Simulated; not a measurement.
# C3H2S: ladder of methods at one geometry

A script is to give a ladder of methods at one geometry; the system is C3H2S.

Computed with the Python package of the program. The levels of theory stand in the script.

**1. The system**

Bond lengths: C1–C2 1.202 Å, C2–C3 1.440 Å, C3–S4 1.663 Å, C1–H5 1.066 Å, C3–H6 1.100 Å. Angles: C1–C2–C3 179.4°, C2–C1–H5 179.5°, C2–C3–S4 117.3°, C2–C3–H6 117.0°, S4–C3–H6 125.7°.

The script holds or builds the structure itself.

**2. The script**

The input, c3h2s_methods.py:

```python
from pathlib import Path

import dft as az
import numpy as np

BASIS = 'def2-SVP'

GEOMETRY = '''
C     1.51600    0.02740   -0.35140
C     0.35330   -0.04550   -0.05700
C    -1.03740   -0.14750    0.30230
S    -2.02310    1.13250   -0.09260
H     2.54550    0.10120   -0.61650
H    -1.35430   -1.06810    0.81520
'''

system = az.Crystal.molecule()
for line in GEOMETRY.strip().splitlines():
    symbol, *xyz = line.split()
    system = system.atom(symbol, [float(v) for v in xyz])

model = system.calculation().basis(gaussian=BASIS)

print('functional    E (Ha)        dipole (D)   HOMO (eV)  LUMO (eV)')
for name in ['lc_wpbe', 'cam_b3lyp', 'r2scan0', 'blyp', 'b3lyp', 'pbe0']:
    data = model.functional(name).forces().orbitals().run(runs_dir='runs').report
    lines = Path(data['orbitals_path']).read_text().splitlines()
    field_of = lambda key: [line.split('=')[1].strip() for line in lines if line.startswith(key)]
    orbitals = [(27.211386 * float(e), s, float(n)) for e, s, n in zip(field_of('Ene='), field_of('Spin='), field_of('Occup='))]
    homo = max(e for e, _, n in orbitals if n > 0.5)
    lumo = min(e for e, _, n in orbitals if n < 0.5)
    dipole = 4.803205 * np.linalg.norm(data['charge_distribution']['dipole_moment_e_ang'])
    print(f'{name:10s} {data["free_energy_ev"] / 27.211386246:14.6f} {dipole:9.3f} {homo:11.3f} {lumo:10.3f}')
```

**3. The calls as engine input**

The package turns the script's settings into the engine's input (first run):

```yaml
crystal:
  periodic: [false, false, false]
  atoms:
    - { symbol: C, position_ang: [1.516, 0.0274, -0.3514] }
    - { symbol: C, position_ang: [0.3533, -0.0455, -0.057] }
    - { symbol: C, position_ang: [-1.0374, -0.1475, 0.3023] }
    - { symbol: S, position_ang: [-2.0231, 1.1325, -0.0926] }
    - { symbol: H, position_ang: [2.5455, 0.1012, -0.6165] }
    - { symbol: H, position_ang: [-1.3543, -1.0681, 0.8152] }
basis:
  gaussian:
    orbitals: def2-SVP
hamiltonian:
  xc: lc_wpbe
output:
  orbitals: {}
  forces: true
```

**4. The run**

Command:

```bash
python c3h2s_methods.py
```

The program printed:

```text
functional    E (Ha)        dipole (D)   HOMO (eV)  LUMO (eV)
lc_wpbe       -513.176727     2.020      -9.543     -0.928
cam_b3lyp     -513.332563     1.929      -7.993     -1.842
r2scan0       -513.272471     2.149      -6.891     -3.061
blyp          -513.356830     1.882      -5.126     -3.573
b3lyp         -513.415242     1.954      -6.366     -3.127
pbe0          -513.112367     2.049      -6.700     -3.047
```

Wall time 14 s (1 thread of Arm Neoverse V1, shared host); peak memory 0.21 GiB.

**5. Inputs of later runs**

The engine's inputs for some of the other runs:

Run 2, against run 1:

```diff
@@ -14 +14 @@
-  xc: lc_wpbe
+  xc: cam_b3lyp
```

Run 3, against run 1:

```diff
@@ -14 +14 @@
-  xc: lc_wpbe
+  xc: r2scan0
```

Run 5, against run 1:

```diff
@@ -14 +14 @@
-  xc: lc_wpbe
+  xc: b3lyp
```

**6. The runs side by side**

One row for each of the 6 runs:

| run | functional | energy (eV) | SCF cycles | CPU time (s) |
| --- | --- | --- | --- | --- |
| 1 | lc_wpbe | -13964.2501 | 18 | 2 |
| 2 | cam_b3lyp | -13968.4906 | 19 | 2.4 |
| 3 | r2scan0 | -13966.8555 | 18 | 3.8 |
| 4 | blyp | -13969.1510 | 17 | 1.5 |
| 5 | b3lyp | -13970.7405 | 17 | 2 |
| 6 | pbe0 | -13962.4988 | 18 | 2 |

Totals under unlike functionals or potentials can't be compared directly.

The fields below are those of run 1.

**7. Orbitals and fields**

Orbitals, density, ELF and potential are computed afterwards from the orbital file.

Frontier orbitals at LC-ωPBE/def2-SVP, with the share of their density that lies nearest to each atom:

| orbital | energy (eV) | lies on |
| --- | --- | --- |
| HOMO-1 | -10.48 | S4 39 %; C1 27 %; C2 18 % |
| HOMO | -9.54 | S4 86 % |
| LUMO | -0.93 | S4 41 %; C3 32 %; C1 14 % |

ELF in a plane through or near 6 of the atoms.

Ten even steps from ' ' (0.00) to '@' (1.00):
```
                                                        
                                                        
                                                        
                                ..::..                  
                                ##@@@@##--              
                ..------::    ::@@@@@@@@##              
              ..::==++++==..  --@@@@@@@@##              
          ..----==**####**==--==@@@@@@%%--              
        ++%%@@%%##**##%%**++##**==**%%--                
      ::@@@@@@@@@@::::##::..%%**##--++::::----::        
      ::@@@@@@@@@@**++**--..####::==##++++####**::      
      ..%%@@@@@@@@++**%%##++++==**%%++==%%@@@@%%==      
        ==##%%##****######==....**++==++==@@@@%%++      
            ....::==++++--    ==%%##++====@@%%##==      
                ..::----..    **@@@@==--**%%##**--      
                    ..      ..##@@@@@@%%##**==--        
                              **%%%%%%**==::..          
                              ::++++++--..              
                                ..::::..                
                                                        
```
The map spans 10.4 Å across and 7.7 Å up, centred on the molecule. Atoms in the plane (x, y in Å): C1 (-1.6, -0.1), C2 (-0.4, 0.0), C3 (1.1, 0.2), S4 (2.0, -1.2), H5 (-2.6, -0.1), H6 (1.5, 1.2).

On the surface of density 0.002 e/bohr³ the electrostatic potential runs from -1.02 V near S4 to 1.60 V near H5.

**8. Results**

| quantity | value |
| --- | --- |
| runs compared | 6 |
| HOMO-LUMO gap of the mean field (LC-ωPBE/def2-SVP) | 8.62 eV |

In words: All 6 runs converged, in 17 to 19 cycles. Notes:
- The geometry is a force-field or estimated start, not a minimum of this method, and the basis set is short of its limit. A lower total doesn't mark the better method: functionals have no common bound, and MP2 and coupled cluster aren't variational.
- b3lyp holds the VWN-RPA fit, as in Gaussian; the form of ORCA and Turbomole is b3lyp5.
- Levels such as HOMO and LUMO are orbital energies: with these approximate functionals they aren't the ionisation energy and electron affinity, and their gap isn't the fundamental gap.
